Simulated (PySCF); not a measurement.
Gas-phase reaction: 2 SiH3 + 2 SiHF2 + 2 C4H10 (isobutane) + C4H8 (1-butene) ⇌ 4 (CH3)3SiF

Energies from PySCF (xtb for GFN2), thermal terms from the rigid-rotor harmonic-oscillator model, ideal gas at 1 bar. S°(298 K) at PBE0/def2-TZVP differs from the NASA 1993 table for C4H8 (1-butene) (-15 J/mol/K); whether the harmonic model or the table's entry is off was not settled. † marks an energy on the PBE0/def2-TZVP geometry and frequencies; other levels use their own. 6-31G* has spherical d functions here. Open shells (unrestricted): SiH3 (multiplicity 2), SiHF2 (multiplicity 2); the rest are closed-shell singlets. GFN2 has no spin-polarisation term. B3LYP is the form with VWN-RPA correlation. SiHF2: computed as isolated molecules; such fragments, hydroxides, amides, oligomers or adducts are transient or little studied in the gas. The harmonic model lacks anharmonicity and excited electronic states, which grow with temperature; levels with a mode under 35 cm⁻¹ are left out. Internal rotation in C4H10 (isobutane), C4H8 (1-butene), (CH3)3SiF is treated as a harmonic vibration of one conformer, which makes the entropy rough.

| level | ΔE electronic, kJ | ΔH°(298 K), kJ | ΔS°(298 K), J/K | ΔG°(2000 K), kJ |
|---|---|---|---|---|
| B3LYP/6-31G* | -1168 | -1127 | -448 | -347 |
| B3LYP/def2-TZVP† | -1175 | -1138 | -446 | -371 |
| BLYP/def2-TZVP† | -1128 | -1092 | -446 | -324 |
| GFN2-xTB | -617 | -567 | -392 | 123 |
| HF/6-31G* | -1031 | -999 | -451 | -221 |
| HF/def2-TZVP† | -1018 | -982 | -446 | -215 |
| M06-2X/def2-TZVP† | -1239 | -1203 | -446 | -435 |
| PBE0/def2-SVP† | -1198 | -1162 | -446 | -395 |
| LDA/def2-TZVP† | -1307 | -1270 | -446 | -503 |
| ωB97M-V/def2-TZVP† | -1296 | -1260 | -446 | -493 |
| ωB97X-V/def2-TZVP† | -1271 | -1235 | -446 | -467 |
ΔH° is lowest at LDA/def2-TZVP† and highest at GFN2-xTB. No reference value is set beside these.
